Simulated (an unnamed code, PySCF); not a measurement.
Constitutional and geometric isomers with formula C4H8. Gas-phase values, no solvent. One relaxed conformer stands for each flexible species; it need not be the lowest. Strings in code marks are SMILES.

Quantity: vertical ionisation energy (energy after one electron is removed minus that of the parent at the parent's geometry), in eV.

Level 1: frozen-core CCSD(T)/cc-pVTZ // CAM-B3LYP-D3(BJ)/def2-TZVP (unnamed code)
Level 2: frozen-core MP2/cc-pVTZ // CAM-B3LYP-D3(BJ)/def2-TZVP (unnamed code)
Level 3: minus the HOMO energy of CAM-B3LYP-D3(BJ)/def2-TZVP (PySCF)
Level 4: minus the HOMO energy of PBE-D3(BJ)/def2-TZVP // CAM-B3LYP-D3(BJ)/def2-TZVP (PySCF)

```
species                         level 1  level 2  level 3  level 4
------------------------------  -------  -------  -------  -------
`C/C=C/C`                          9.39     9.52     8.25     5.81
`C=C(C)C`                          9.51     9.62     8.39     5.95
`C/C=C\C`                          9.39     9.51     8.25     5.80
`C=CCC` (C–C–C–C torsion 120°)     9.88     9.99     8.74     6.27
```
